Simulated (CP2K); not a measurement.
**C2H3F2N (SMILES F/C=N\CF) at RM1**

What is the vertical singlet–triplet gap of C2H3F2N at RM1? 

Program for the calculation: CP2K 2026.2.

1 further run of the same task is left out (set aside as unsound or not needed).

### Step 1. The system as given

C2H3F2N: 8 atoms, total charge 0, spin state singlet. SMILES: `F/C=N\CF`. The shape is that of a PBE0-D4/def2-TZVP optimisation. This is one conformer, not always the lowest.

Bond lengths: F1–C2 1.335 Å, C2–N3 1.239 Å, N3–C4 1.409 Å, C4–F5 1.379 Å, C2–H6 1.087 Å, C4–H7 1.095 Å, C4–H8 1.095 Å. Angles: F1–C2–N3 126.7°, C2–N3–C4 128.4°, N3–C4–F5 116.3°, F1–C2–H6 110.8°, N3–C2–H6 122.5°, N3–C4–H7 108.1°, N3–C4–H8 108.1°, F5–C4–H7 107.5°, F5–C4–H8 107.5°, H7–C4–H8 109.2°.

### Step 2. Energy and forces at RM1

molecule.inp reads:

```
&GLOBAL
  PROJECT_NAME molecule
  RUN_TYPE ENERGY_FORCE
  PRINT_LEVEL MEDIUM
&END
&FORCE_EVAL
  METHOD Quickstep
  &DFT
    &QS
      METHOD RM1
      EPS_DEFAULT 1.0E-10
      &SE
        &COULOMB
          CUTOFF [angstrom] 50
          RC_RANGE [angstrom] 0
        &END
        &EXCHANGE
          CUTOFF [angstrom] 50
          RC_RANGE [angstrom] 0
        &END
      &END
    &END
    &POISSON
      PERIODIC NONE
      POISSON_SOLVER ANALYTIC
    &END
    &SCF
      SCF_GUESS ATOMIC
      EPS_SCF 1.0E-06
      MAX_SCF 100
      ADDED_MOS 8
      &DIAGONALIZATION
        ALGORITHM STANDARD
      &END
      &MIXING
        METHOD DIRECT_P_MIXING
        ALPHA 0.4
      &END
    &END
    ! extra output
    &PRINT
      &MOMENTS
        PERIODIC F
        REFERENCE COM
        MAX_MOMENT 1
      &END
      &MO ON
        ENERGIES T
        OCCUPATION_NUMBERS T
        NDIGITS 6
        &EACH
          QS_SCF 0
        &END
        ADD_LAST NUMERIC
      &END
      &HIRSHFELD OFF
      &END
    &END
  &END
  ! structure
  &SUBSYS
    &CELL
      ABC 18.9 19.3 19.4
      PERIODIC NONE
    &END
    &COORD
      F     -1.098000     1.596800    -0.144400
      C     -0.739500     0.729600     0.805700
      N      0.001900    -0.254300     0.669300
      C      0.648200    -0.708100    -0.497600
      F      0.433400     0.032200    -1.641000
      H     -1.190600     0.993000     1.758900
      H      0.310400    -1.729700    -0.698300
      H      1.726200    -0.716500    -0.308200
    &END
    &TOPOLOGY
      &CENTER_COORDINATES
      &END
    &END
  &END
  &PRINT
    &FORCES ON
    &END
  &END
&END
```

On the command line:

```
$ OMP_NUM_THREADS=1 cp2k.psmp molecule.inp > molecule.out
```

Log:

```text
CP2K| version string:                                       CP2K version 2026.2
[...]
 GLOBAL| Method name                                                        CP2K
[...]
 GLOBAL| Run type                                                   ENERGY_FORCE
[...]
                             - Atoms:                                          8
[...]
                             - Spherical basis functions:                     23
[...]
 Number of electrons:                                                         30
[...]
     1 P_Mix/Diag. 0.40E+00    0.0     0.75837672       -47.7473936557 -4.77E+01
[...]
    16 DIIS/Diag.  0.37E-06    0.0     0.00000093       -54.2796055331 -2.43E-10
  *** SCF run converged in    16 steps ***
  Core-core repulsion energy [eV]:                           2361.78515522000453
  Core Hamiltonian energy [eV]:                             -2459.03464195569586
  Two-electron integral energy [eV]:                        -2759.54739001662028
  Electronic energy [eV]:                                   -3838.80833696400578
  Total energy [eV]:                                        -1477.02318174400148
  Atomic reference energy [eV]:                              1474.03325699707034
  Heat of formation [kcal/mol]:                               -68.94930810322360
[...]
 SE_DIPOLE| Moment [Debye]         -0.12456380       0.71773039      -1.41305963
 SE_DIPOLE| Derivative [a.u.]       0.00000000       0.00000000       0.00000000
 ENERGY| Total FORCE_EVAL ( QS ) energy [hartree]            -54.279605533116133
 FORCES| Atomic forces [hartree/bohr]
 FORCES|   Atom     x               y               z               |f|
 FORCES|      1  1.92567844E-03 -1.72598837E-03 -2.50539439E-03   3.60059362E-03
 FORCES|      2 -4.14070010E-02  5.79207092E-02 -9.54860949E-05   7.11994200E-02
 FORCES|      3  2.17646998E-02 -3.98671735E-02  2.45158577E-02   5.16151234E-02
 FORCES|      4  8.29391392E-03  9.59015191E-03 -5.50765525E-02   5.65171359E-02
 FORCES|      5  1.61595804E-03 -1.01847441E-02  2.06083898E-02   2.30444367E-02
 FORCES|      6 -3.09159483E-03 -1.54945786E-04  1.16137495E-02   1.20191990E-02
 FORCES|      7 -3.65499085E-03 -1.43030839E-02 -2.03722257E-03   1.49025985E-02
 FORCES|      8  1.45533365E-02 -1.27492548E-03  2.97665850E-03   1.49092432E-02
 FORCES| Sum    -6.55725474E-16  1.38777878E-15  1.11022302E-15
 FORCES| Total atomic force                                       1.89433392E-15
[...]
```

Wall time 0.26 s (1 thread of Arm Neoverse V1, shared host).

### Step 3. The triplet, same level

gas.inp reads:

```
&FORCE_EVAL
   METHOD Quickstep
   &DFT
      CHARGE 0
      MULTIPLICITY 3
      LSD T
      &QS
         METHOD RM1
         EPS_DEFAULT 1.0E-10
         &SE
            &COULOMB
               CUTOFF [angstrom] 50
               RC_RANGE [angstrom] 0
            &END
            &EXCHANGE
               CUTOFF [angstrom] 50
               RC_RANGE [angstrom] 0
            &END
         &END
      &END
      ! cluster boundary conditions
      &POISSON
         PERIODIC NONE
         POISSON_SOLVER ANALYTIC
      &END
      &SCF
         SCF_GUESS ATOMIC
         EPS_SCF 1.0E-06
         MAX_SCF 100
         ADDED_MOS 2
         &DIAGONALIZATION
            ALGORITHM STANDARD
         &END
         &MIXING
            METHOD DIRECT_P_MIXING
            ALPHA 0.4
         &END
      &END
      &PRINT
         &MOMENTS
            PERIODIC F
            REFERENCE COM
            MAX_MOMENT 1
         &END
         &MO ON
            ENERGIES T
            OCCUPATION_NUMBERS T
            NDIGITS 6
            &EACH
               QS_SCF 0
            &END
            ADD_LAST NUMERIC
         &END
         &HIRSHFELD OFF
         &END
      &END
   &END
   &SUBSYS
      ! vacuum box
      &CELL
         ABC [angstrom] 18.9 19.3 19.4
         PERIODIC NONE
      &END
      &COORD
         F     -1.098000     1.596800    -0.144400
         C     -0.739500     0.729600     0.805700
         N      0.001900    -0.254300     0.669300
         C      0.648200    -0.708100    -0.497600
         F      0.433400     0.032200    -1.641000
         H     -1.190600     0.993000     1.758900
         H      0.310400    -1.729700    -0.698300
         H      1.726200    -0.716500    -0.308200
      &END
      &TOPOLOGY
         &CENTER_COORDINATES
         &END
      &END
   &END
   ! extra output
   &PRINT
      &FORCES ON
      &END
   &END
&END
&GLOBAL
   PROJECT gas
   RUN_TYPE ENERGY_FORCE
   PRINT_LEVEL MEDIUM
&END
```

On the command line:

```
$ OMP_NUM_THREADS=1 cp2k.psmp -i gas.inp > gas.out 2>&1
```

Log:

```text
CP2K| version string:                                       CP2K version 2026.2
[...]
 GLOBAL| Method name                                                        CP2K
[...]
 GLOBAL| Run type                                                   ENERGY_FORCE
[...]
                             - Atoms:                                          8
[...]
                             - Spherical basis functions:                     23
[...]
 Number of electrons:                                                         16
[...]
     1 P_Mix/Diag. 0.40E+00    0.0     0.38042354       -47.7473936557 -4.77E+01
[...]
    21 DIIS/Diag.  0.83E-06    0.0     0.00000087       -54.1503444863 -3.41E-11
  *** SCF run converged in    21 steps ***
  Core-core repulsion energy [eV]:                           2361.78515522000453
  Core Hamiltonian energy [eV]:                             -2451.12420613142149
  Two-electron integral energy [eV]:                        -2768.33351773992626
  Electronic energy [eV]:                                   -3835.29096500138439
  Total energy [eV]:                                        -1473.50580978138009
  Atomic reference energy [eV]:                              1474.03325699707034
  Heat of formation [kcal/mol]:                                12.16322270991909
[...]
 SE_DIPOLE| Moment [Debye]         -0.87655161       1.50860392      -0.73690497
 SE_DIPOLE| Derivative [a.u.]       0.00000000       0.00000000       0.00000000
 ENERGY| Total FORCE_EVAL ( QS ) energy [hartree]            -54.150344486288049
 FORCES| Atomic forces [hartree/bohr]
 FORCES|   Atom     x               y               z               |f|
 FORCES|      1  9.14141070E-03 -1.66343731E-02  1.00382712E-02   2.14717174E-02
 FORCES|      2 -1.83193644E-01  2.50813012E-01  1.36633169E-02   3.10891885E-01
 FORCES|      3  1.70968371E-01 -2.30771439E-01 -2.13200349E-02   2.87993376E-01
 FORCES|      4 -1.04412039E-02  2.94253618E-02 -3.86130027E-02   4.96571710E-02
 FORCES|      5  2.89327595E-03 -1.20690912E-02  2.08621687E-02   2.42747624E-02
 FORCES|      6 -1.86175052E-03 -1.25406348E-03  1.00038933E-02   1.02526422E-02
 FORCES|      7 -4.24312463E-03 -1.72608263E-02 -2.05769893E-04   1.77758987E-02
 FORCES|      8  1.67366663E-02 -2.24858066E-03  5.57115726E-03   1.77822919E-02
 FORCES| Sum    -4.30211422E-16  5.55111512E-17 -8.18789481E-16
 FORCES| Total atomic force                                       9.26595688E-16
[...]
```

Run time: 0.28 s. Hardware: 1 thread of Arm Neoverse V1, shared host.

### Step 4. What came out

At RM1:

```
                                          quantity           value
                             singlet: total energy    -54.27961 Eh
                            singlet: dipole moment          1.59 D
                              singlet: HOMO energy       -11.46 eV
                              singlet: LUMO energy         0.72 eV
                            singlet: HOMO–LUMO gap        12.19 eV
singlet: heat of formation at this unrelaxed shape  -68.9 kcal/mol
                 singlet: largest force on an atom      3.661 eV/Å
                             triplet: total energy    -54.15034 Eh
                            triplet: dipole moment          1.89 D
       triplet: HOMO energy (highest over α and β)        -8.39 eV
        triplet: LUMO energy (lowest over α and β)        -2.78 eV
triplet: heat of formation at this unrelaxed shape   12.2 kcal/mol
                 triplet: largest force on an atom     15.987 eV/Å
  vertical energy of the triplet above the singlet        3.517 eV
```

**Reading.** At this shape the triplet lies 3.52 eV (339 kJ/mol) above the singlet. The largest force (singlet) is 3.66 eV/Å: the shape isn't a stationary point for this species at this level.
